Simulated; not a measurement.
Breaking the C1–H2 bond in CH (multiplicity 2 held). Energies count from the point at 1.124 Å.


U- levels take the lowest unrestricted solution at each point, which mixes spins at long bonds. Active spaces are followed from rest. Full CI gives the lowest state of the spin. Levels need not reach the same state.

Correlated levels freeze the cores.

Run with an electronic-structure code. Values without a source in brackets are computed.

U-PBE/cc-pVTZ gives 84.37 kcal/mol for the energy at R = 4.494 Å.

### Question
Where do these levels fall relative to PBE: U-r2SCAN/cc-pVTZ, U-B3LYP/cc-pVTZ, U-wB97X-V/cc-pVTZ, U-MP2/cc-pVTZ, U-CCSD(T)/cc-pVTZ, SC-NEVPT2 on CASSCF(5,5)/cc-pVTZ, FIC-MRCISD+Q on CASSCF(5,5)/cc-pVTZ, FCI/cc-pVTZ.

### Answer
U-r2SCAN/cc-pVTZ -1.68; U-B3LYP/cc-pVTZ 0.61; U-wB97X-V/cc-pVTZ -0.93; U-MP2/cc-pVTZ -9.50; U-CCSD(T)/cc-pVTZ -3.16; SC-NEVPT2 on CASSCF(5,5)/cc-pVTZ -6.14; FIC-MRCISD+Q on CASSCF(5,5)/cc-pVTZ -3.40; FCI/cc-pVTZ -2.77 kcal/mol. 1 of 8 lie above PBE; the widest gap is to U-MP2/cc-pVTZ.

Doubts at one or more of the structures used: a spin-contaminated determinant (U-PBE/cc-pVTZ, U-r2SCAN/cc-pVTZ, U-B3LYP/cc-pVTZ, U-wB97X-V/cc-pVTZ, U-MP2/cc-pVTZ, U-CCSD(T)/cc-pVTZ); T1 above 0.05 (U-CCSD(T)/cc-pVTZ).
